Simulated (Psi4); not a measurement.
**CH5FSi (SMILES C[SiH2]F): M06-2X/6-311+G(d,p)**

Aim: the vertical electron affinity of CH5FSi at M06-2X/6-311+G**, from 2 runs. 

Program for the calculation: Psi4 1.11.

3 further runs of the same task are left out: 3 set aside as unsound or not needed.

## Step 1: The structure to begin with

CH5FSi: 8 atoms, total charge 0, spin state singlet. As SMILES, `C[SiH2]F`. The coordinates come from a PBE0-D4/def2-TZVP relaxation.

Bond lengths: C1–Si2 1.853 Å, Si2–F3 1.604 Å, C1–H4 1.092 Å, C1–H5 1.094 Å, C1–H6 1.092 Å, Si2–H7 1.485 Å, Si2–H8 1.485 Å. Some angles: C1–Si2–F3 109.4°, C1–Si2–H7 111.5°, C1–Si2–H8 111.5°, F3–Si2–H7 107.3°, F3–Si2–H8 107.3°, Si2–C1–H4 111.0°, Si2–C1–H5 110.1°, Si2–C1–H6 111.1°, H7–Si2–H8 109.7°, H4–C1–H5 108.1°.

## Step 2: A single-point energy at M06-2X/6-311+G(d,p)

Input file calc.dat:

```
memory 1600 MB

molecule molecule1 {
  0 1
  C     -0.521400     0.700300    -0.437000
  Si     0.448400    -0.642000     0.395200
  F      1.946500    -0.649600    -0.178800
  H     -0.562400     0.542500    -1.517100
  H     -1.546700     0.713200    -0.056500
  H     -0.077200     1.680300    -0.248400
  H      0.538700    -0.420800     1.860700
  H     -0.133700    -1.981200     0.126000
  units angstrom
  symmetry c1
  no_reorient
  no_com
}

set {
  basis                6-311+G**
  puream               true
  e_convergence        1e-09
  d_convergence        1e-08
  scf_type             pk
  dft_radial_points    99
  dft_spherical_points 590
}

energy_value, wavefunction = energy("m06-2x", return_wfn=True)
oeprop(wavefunction, "LOWDIN_CHARGES", "MAYER_INDICES", "WIBERG_LOWDIN_INDICES", title="M06-2X")
```

Run with:

```sh
$ psi4 calc.dat calc.out -n 1
```

calc.out:

```text
Psi4 1.11 release

   => Loading Basis Set <=

    Name: 6-311+G**
    Role: ORBITAL
    Keyword: BASIS

         ---------------------------------------------------------
                                   SCF
                              RKS Reference
                        1 Threads,   1525 MiB Core
         ---------------------------------------------------------

  ==> Geometry <==

    Molecular point group: c1
    Full point group: C1

    Geometry (in Angstrom), charge = 0, multiplicity = 1:

       Center              X                  Y                   Z               Mass
    ------------   -----------------  -----------------  -----------------  -----------------
         C           -0.521400000000     0.700300000000    -0.437000000000    12.000000000000
         SI           0.448400000000    -0.642000000000     0.395200000000    27.976926534650
         F            1.946500000000    -0.649600000000    -0.178800000000    18.998403162730
         H           -0.562400000000     0.542500000000    -1.517100000000     1.007825032230
         H           -1.546700000000     0.713200000000    -0.056500000000     1.007825032230
         H           -0.077200000000     1.680300000000    -0.248400000000     1.007825032230
         H            0.538700000000    -0.420800000000     1.860700000000     1.007825032230
         H           -0.133700000000    -1.981200000000     0.126000000000     1.007825032230

  Running in c1 symmetry.

  Rotational constants: A =      0.66359  B =      0.15402  C =      0.13407 [cm^-1]
  Rotational constants: A =  19893.89952  B =   4617.51955  C =   4019.17263 [MHz]
  Nuclear repulsion =  115.959115419017664

  Charge       = 0
  Multiplicity = 1
  Electrons    = 34
  Nalpha       = 17
  Nbeta        = 17

  ==> Algorithm <==

  SCF Algorithm Type is PK.
  DIIS enabled.
  MOM disabled.
  Fractional occupation disabled.
  Guess Type is SAD.
  Energy threshold   = 1.00e-09
  Density threshold  = 1.00e-08
  Integral threshold = 1.00e-12

  ==> Primary Basis <==

  Basis Set: 6-311+G**
    Blend: 6-311+G**
    Number of shells: 54
    Number of basis functions: 104
    Number of Cartesian functions: 107
    Spherical Harmonics?: true
    Max angular momentum: 2

  ==> DFT Potential <==

   => LibXC <=

    Version 7.1.2

   => Composite Functional: M06-2X <=

    Deriv               =              1
    GGA                 =           TRUE
    Meta                =           TRUE

    Exchange Hybrid     =           TRUE
    MP2 Hybrid          =          FALSE

   => Exchange Functionals <=

    1.0000   XC_HYB_MGGA_X_M06_2X

   => Exact (HF) Exchange <=

    0.5400               HF

   => Correlation Functionals <=

    1.0000   XC_MGGA_C_M06_2X

   => LibXC Density Thresholds  <==

    XC_MGGA_C_M06_2X:  1.00E-12
    XC_HYB_MGGA_X_M06_2X:  1.00E-15

   => Molecular Quadrature <=

    Radial Scheme          =       TREUTLER
    Pruning Scheme         =           NONE
    Nuclear Scheme         =       TREUTLER

    Blocking Scheme        =         OCTREE
    BS radius alpha        =              1
    Pruning alpha          =              1
    Radial Points          =             99
    Spherical Points       =            590
    Total Points           =         447828
    Total Blocks           =           3233
    Max Points             =            256
    Max Functions          =            104
    Weights Tolerance      =       1.00E-15

  ==> Integral Setup <==

  Using in-core PK algorithm.
   Calculation information:
      Number of atoms:                   8
      Number of AO shells:              54
      Number of primitives:             93
      Number of atomic orbitals:       107
      Number of basis functions:       104

      Integral cutoff                 1.00e-12
      Number of threads:                 1

  Performing in-core PK
  Using 29817060 doubles for integral storage.
  We computed 1020104 shell quartets total.
  Whereas there are 1103355 unique shell quartets.

  ==> DiskJK: Disk-Based J/K Matrices <==

    J tasked:                  Yes
    K tasked:                  Yes
    wK tasked:                  No
    Memory [MiB]:              892
    Schwarz Cutoff:          1E-12

  Cached 9.1% of DFT collocation blocks in 0.233 [GiB].

  Minimum eigenvalue in the overlap matrix is 9.4090607949E-04.
  Reciprocal condition number of the overlap matrix is 1.1974666016E-04.
    Using symmetric orthogonalization.

  ==> Pre-Iterations <==

  SCF Guess: Superposition of Atomic Densities via on-the-fly atomic UHF (no occupation information).

   -------------------------
    Irrep   Nso     Nmo
   -------------------------
     A        104     104
   -------------------------
    Total     104     104
   -------------------------

  ==> Iterations <==

                        Total Energy        Delta E     RMS |[F,P]|

   @RKS iter SAD:  -429.85782496598517   -4.29858e+02   0.00000e+00
   @RKS iter   1:  -430.27236449212148   -4.14540e-01   6.79386e-03 DIIS/ADIIS
   @RKS iter   2:  -430.30539560404981   -3.30311e-02   5.98151e-03 DIIS/ADIIS
   @RKS iter   3:  -430.48008709992382   -1.74691e-01   6.12503e-04 DIIS/ADIIS
   @RKS iter   4:  -430.48101059282482   -9.23493e-04   2.37703e-04 DIIS/ADIIS
   @RKS iter   5:  -430.48121876834387   -2.08176e-04   6.53996e-05 DIIS
   @RKS iter   6:  -430.48123482391713   -1.60556e-05   6.59318e-06 DIIS
   @RKS iter   7:  -430.48123509572525   -2.71808e-07   1.44714e-06 DIIS
   @RKS iter   8:  -430.48123511022959   -1.45043e-08   2.75563e-07 DIIS
   @RKS iter   9:  -430.48123511090677   -6.77176e-10   3.94407e-08 DIIS
   @RKS iter  10:  -430.48123511091876   -1.19940e-11   6.22970e-09 DIIS
  Energy and wave function converged.

  ==> Post-Iterations <==

   Electrons on quadrature grid:
      Ntotal   =   34.0000000820 ; deviation = 8.198e-08

    Orbital Energies [Eh]
    ---------------------

    Doubly Occupied:

       1A    -67.029150     2A    -25.221210     3A    -10.528672
       4A     -5.576957     5A     -3.890477     6A     -3.887491
       7A     -3.887364     8A     -1.324186     9A     -0.805231
      10A     -0.631927    11A     -0.538661    12A     -0.537747
      13A     -0.516516    14A     -0.483292    15A     -0.474479
      16A     -0.394024    17A     -0.387846

    Virtual:

      18A      0.007191    19A      0.018387    20A      0.027206
      21A      0.034655    22A      0.063008    23A      0.065997
      24A      0.074882    25A      0.097683    26A      0.119062
      27A      0.123300    28A      0.131285    29A      0.169917
      30A      0.170402    31A      0.177604    32A      0.276046
      33A      0.282374    34A      0.293365    35A      0.312609
      36A      0.315276    37A      0.323630    38A      0.352847
      39A      0.401978    40A      0.410166    41A      0.422391
      42A      0.475708    43A      0.482534    44A      0.513362
      45A      0.576897    46A      0.646486    47A      0.665902
      48A      0.673109    49A      0.696543    50A      0.752757
      51A      0.882125    52A      0.894320    53A      0.926612
      54A      0.988110    55A      1.128156    56A      1.136329
      57A      1.231334    58A      1.251210    59A      1.302348
      60A      1.346102    61A      1.437923    62A      1.454477
      63A      1.475220    64A      1.491414    65A      1.545144
      66A      1.589410    67A      1.611574    68A      1.630001
      69A      1.663321    70A      1.715232    71A      1.776864
      72A      1.781585    73A      1.950570    74A      2.039071
      75A      2.079141    76A      2.091955    77A      2.205324
      78A      2.224554    79A      2.460942    80A      2.532734
      81A      2.537699    82A      2.541651    83A      2.559015
      84A      2.697901    85A      2.705017    86A      2.830895
      87A      3.243200    88A      3.770315    89A      3.781043
      90A      3.891800    91A      3.894486    92A      3.948802
      93A      3.952403    94A      4.258211    95A      5.801725
      96A      6.476024    97A      6.479914    98A      6.519370
      99A     11.573698   100A     11.612101   101A     11.628833
     102A     24.005487   103A     66.941885   104A    141.378087

    Final Occupation by Irrep:
              A
    DOCC [    17 ]
    NA   [    17 ]
    NB   [    17 ]

  @RKS Final Energy:  -430.48123511091876

   => Energetics <=

    Nuclear Repulsion Energy =            115.9591154190176638
    One-Electron Energy =                -825.5669223598082453
    Two-Electron Energy =                 297.5880458315735950
    DFT Exchange-Correlation Energy =     -18.4614740017017418
    Empirical Dispersion Energy =           0.0000000000000000
    VV10 Nonlocal Energy =                  0.0000000000000000
    Total Energy =                       -430.4812351109187603

Computation Completed

Properties will be evaluated at   0.000000,   0.000000,   0.000000 [a0]

Properties computed using the SCF density matrix

 Multipole Moments:

 ------------------------------------------------------------------------------------
     Multipole            Electronic (a.u.)      Nuclear  (a.u.)        Total (a.u.)
 ------------------------------------------------------------------------------------

 L = 1.  Multiply by 2.5417464519 to convert [e a0] to [Debye]
 Dipole X            :        -36.4290205           35.6901235           -0.7388970
 Dipole Y            :         19.2975028          -19.0835883            0.2139146
 Dipole Z            :         -2.6767304            2.7709054            0.0941750
 Magnitude           :                                                    0.7749820

 ------------------------------------------------------------------------------------

	total time  =         27 seconds =       0.45 minutes

Properties will be evaluated at   0.000000,   0.000000,   0.000000 [a0]

Properties computed using the M06-2X density matrix

  Lowdin Charges: (a.u.)
   Center  Symbol    Alpha    Beta     Spin     Total
       1     C     3.20453  3.20453  0.00000 -0.40905
       2    SI     6.57489  6.57489  0.00000  0.85022
       3     F     4.72588  4.72588  0.00000 -0.45176
       4     H     0.46703  0.46703  0.00000  0.06595
       5     H     0.46723  0.46723  0.00000  0.06554
       6     H     0.46704  0.46704  0.00000  0.06592
       7     H     0.54670  0.54670  0.00000 -0.09340
       8     H     0.54671  0.54671  0.00000 -0.09342

  Total alpha = 17.00000, Total beta = 17.00000, Total charge = -0.00000

  Mayer Bond Indices:

  Irrep: 1 Size: 8 x 8

                 1                   2                   3                   4                   5

    1     0.00000000000000     0.93141165598935     0.00216933388641     0.94668937195723     0.94293972004291
    2     0.93141165598935     0.00000000000000     0.81082388029091     0.00246018574933     0.01347774836155
    3     0.00216933388641     0.81082388029091     0.00000000000000    -0.00238907338383    -0.00150755180058
    4     0.94668937195723     0.00246018574933    -0.00238907338383     0.00000000000000    -0.00706656585507
    5     0.94293972004291     0.01347774836155    -0.00150755180058    -0.00706656585507     0.00000000000000
    6     0.94674971787605     0.00242640769667    -0.00241057938241    -0.00793047625822    -0.00705909111254
    7    -0.01431399423014     0.97328754497359    -0.02431390006576     0.00516230155794    -0.00019084554739
    8    -0.01435674178117     0.97335999180912    -0.02434804865812    -0.00203848659999    -0.00017848311586

                 6                   7                   8

    1     0.94674971787605    -0.01431399423014    -0.01435674178117
    2     0.00242640769667     0.97328754497359     0.97335999180912
    3    -0.00241057938241    -0.02431390006576    -0.02434804865812
    4    -0.00793047625822     0.00516230155794    -0.00203848659999
    5    -0.00705909111254    -0.00019084554739    -0.00017848311586
    6     0.00000000000000    -0.00202764818117     0.00516601417356
    7    -0.00202764818117     0.00000000000000     0.00013152001181
    8     0.00516601417356     0.00013152001181     0.00000000000000

  Atomic Valences:

 #  #
 Irrep: 1
      1:    3.741289063740644
      2:    3.707247414870523
      3:    0.758024060886622
      4:    0.934887257167385
      5:    0.940414930973013
      6:    0.934914344811921
      7:    0.937734978518875
      8:    0.937735765839347

  Wiberg Bond Indices using Orthogonal Lowdin Orbitals:

  Irrep: 1 Size: 8 x 8

                 1                   2                   3                   4                   5

    1     0.00000000000000     1.05653158234316     0.09039315733425     0.95447801008711     0.94849648348539
    2     1.05653158234316     0.00000000000000     1.15104506368584     0.05406505182124     0.06711148546199
    3     0.09039315733425     1.15104506368584     0.00000000000000     0.00427204738422     0.00637388504760
    4     0.95447801008711     0.05406505182124     0.00427204738422     0.00000000000000     0.03628508661410
    5     0.94849648348539     0.06711148546199     0.00637388504760     0.03628508661410     0.00000000000000
    6     0.95452145086807     0.05402948545551     0.00422300607599     0.03567283144802     0.03627780527013
    7     0.05133265108734     0.88962063075497     0.05312634273892     0.00825067825195     0.00180687098374
    8     0.05134416841793     0.88959230987781     0.05313108805929     0.00301014753439     0.00183198237786

                 6                   7                   8

    1     0.95452145086807     0.05133265108734     0.05134416841793
    2     0.05402948545551     0.88962063075497     0.88959230987781
    3     0.00422300607599     0.05312634273892     0.05313108805929
    4     0.03567283144802     0.00825067825195     0.00301014753439
    5     0.03627780527013     0.00180687098374     0.00183198237786
    6     0.00000000000000     0.00303448687770     0.00826159964708
    7     0.00303448687770     0.00000000000000     0.01663086196991
    8     0.00826159964708     0.01663086196991     0.00000000000000

  Atomic Valences:

 #  #
 Irrep: 1
      1:    4.107097503623250
      2:    4.161995609400512
      3:    1.362564590326109
      4:    1.096033853141015
      5:    1.098183599240820
      6:    1.096020665642495
      7:    1.023802522664540
      8:    1.023802157884280

    Psi4 run time: 0:00:26.65
```

It took 28 s on 1 thread of INTEL XEON PLATINUM 8581C at 2.10GHz (Emerald Rapids), shared host; peak memory 0.7 GiB.

[end of part 1 of 2]
